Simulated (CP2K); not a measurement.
# C4H7FO (SMILES C/C=C(\F)OC): a chain of runs, part 2 of 2

CP2K 2026.2. Earlier steps stand in the parts before.

**3. Molecular dynamics at GFN0-xTB (NVT dynamics, thermostat NOSE) (run 2)**

Contents of molecule.xyz:

```xyz
13

C      5.592722     8.075132     6.056088
C      7.060456     8.023085     6.391666
C      7.568172     7.118199     7.230721
F      6.741777     6.234301     7.779964
O      8.827413     7.024627     7.563044
C      9.107551     5.984222     8.476926
H      5.156576     9.036568     6.345293
H      5.076102     7.278525     6.596231
H      5.427513     7.937267     4.982940
H      7.706772     8.756496     5.929275
H     10.181488     6.032517     8.674439
H      8.865253     4.996771     8.065957
H      8.566055     6.109489     9.422156
```

Contents of gas.inp:

```
&GLOBAL
   PROJECT gas
   RUN_TYPE MD
   PRINT_LEVEL LOW
   SEED 561
&END

&FORCE_EVAL
   METHOD QUICKSTEP
   &DFT
      CHARGE 0
      MULTIPLICITY 1
      &QS
         METHOD XTB
         EPS_DEFAULT 1.0E-10
         &XTB
            GFN_TYPE 0
            CHECK_ATOMIC_CHARGES F
         &END
      &END
      &POISSON
         PERIODIC NONE
         POISSON_SOLVER ANALYTIC
      &END
      &SCF
         SCF_GUESS ATOMIC
         EPS_SCF 1.0E-06
         MAX_SCF 150
         ADDED_MOS 4
         &DIAGONALIZATION
            ALGORITHM STANDARD
         &END
         &MIXING
            METHOD DIRECT_P_MIXING
            ALPHA 0.4
         &END
      &END
      &PRINT
         &MOMENTS
            PERIODIC F
            REFERENCE COM
            MAX_MOMENT 1
         &END
         &MULLIKEN OFF
         &END
         &HIRSHFELD OFF
         &END
      &END
   &END
   &SUBSYS
      &CELL
         ABC [angstrom] 15.1 14 14.4
         PERIODIC NONE
      &END
      &TOPOLOGY
         COORD_FILE_NAME molecule.xyz
         COORD_FILE_FORMAT XYZ
         &CENTER_COORDINATES
         &END
      &END
   &END
&END

&MOTION
   &MD
      ENSEMBLE NVT
      STEPS 80
      TIMESTEP 1
      TEMPERATURE 100
      &THERMOSTAT
         TYPE NOSE
         REGION GLOBAL
         &NOSE
            LENGTH 3
            TIMECON [fs] 50
         &END
      &END
   &END
   &PRINT
      &TRAJECTORY
         &EACH
            MD 1
         &END
      &END
      &FORCES ON
         &EACH
            MD 1
         &END
      &END
      &RESTART OFF
      &END
      &RESTART_HISTORY OFF
      &END
   &END
&END
```

Started as:

```console
OMP_NUM_THREADS=1 cp2k.psmp -i gas.inp -o gas.out
```

Log (excerpt; [...] marks lines left out):

```text
CP2K| version string:                                       CP2K version 2026.2
[...]
 GLOBAL| Method name                                                        CP2K
[...]
 GLOBAL| Run type                                                             MD
[...]
                             - Atoms:                                         13
[...]
                             - Spherical basis functions:                     38
[...]
 Number of electrons:                                                         36
[...]
 ENERGY| Total FORCE_EVAL ( QS ) energy [hartree]            -19.451004980446552
[...]
 MD| Step number                                                               1
[...]
 TB_DIPOLE| Moment [Debye]          2.45038453      -1.17974488       0.98931963
 TB_DIPOLE| Derivative [a.u.]      -0.00000397       0.00003015      -0.00006568
 EEQ| Molecular solver time[s]                                             0.000
[...]
 ENERGY| Total FORCE_EVAL ( QS ) energy [hartree]            -19.448672829618953
[...]
 MD| Temperature [K]                             102.950068            63.261398
[...]
```

Wall time 1.8 s (1 thread of Arm Neoverse N1, shared host); peak memory 0.14 GiB.

Step by step:

| step | potential energy change (eV) | largest force (eV/Å) | temperature (K) |
| --- | --- | --- | --- |
| 0 | 0.0000 | 0.0104 | 100 |
| 4 | 0.0631 | 1.0993 | 57 |
| 8 | 0.1046 | 0.8389 | 29 |
| 12 | 0.0605 | 1.0685 | 61 |
| 16 | 0.0490 | 0.5552 | 70 |
| 20 | 0.0641 | 1.2973 | 62 |
| 24 | 0.0850 | 0.8906 | 49 |
| 28 | 0.0844 | 1.2719 | 51 |
| 32 | 0.0440 | 0.6180 | 81 |
| 36 | 0.0678 | 1.3550 | 68 |
| 40 | 0.1203 | 0.9733 | 35 |
| 44 | 0.0819 | 1.1826 | 63 |
| 48 | 0.0665 | 0.7552 | 77 |
| 52 | 0.1136 | 1.3903 | 48 |
| 56 | 0.1029 | 0.8982 | 58 |
| 60 | 0.0755 | 0.9934 | 79 |
| 64 | 0.0815 | 0.7179 | 79 |
| 68 | 0.0999 | 1.1758 | 69 |
| 72 | 0.1254 | 1.1938 | 54 |
| 76 | 0.0983 | 0.7248 | 75 |
| 80 | 0.0635 | 1.0931 | 103 |

**4. Outcome**

This closing draws on all 2 parts.

| quantity | value |
| --- | --- |
| run 1, GFN0-xTB: total energy at the end | -19.45100 Eh |
| run 1, GFN0-xTB: dipole moment (from atomic charges alone) | 2.94 D |
| run 1, GFN0-xTB: dispersion energy | -8.11 kJ/mol |
| run 2, GFN0-xTB: potential energy of the last frame | -19.44867 Eh |

What this shows: The dipole (run 1, GFN0-xTB) comes from point charges on the atoms alone, without atomic dipoles, so it is partial. The optimisation (run 1, GFN0-xTB) took 30 steps and changed the energy by -0.397 eV. The run spans only 80 fs, so it is not equilibrated: the temperature averages 67 K over its second half, against 100 K at the start, as kinetic energy flows into the vibrations of a start near a minimum.
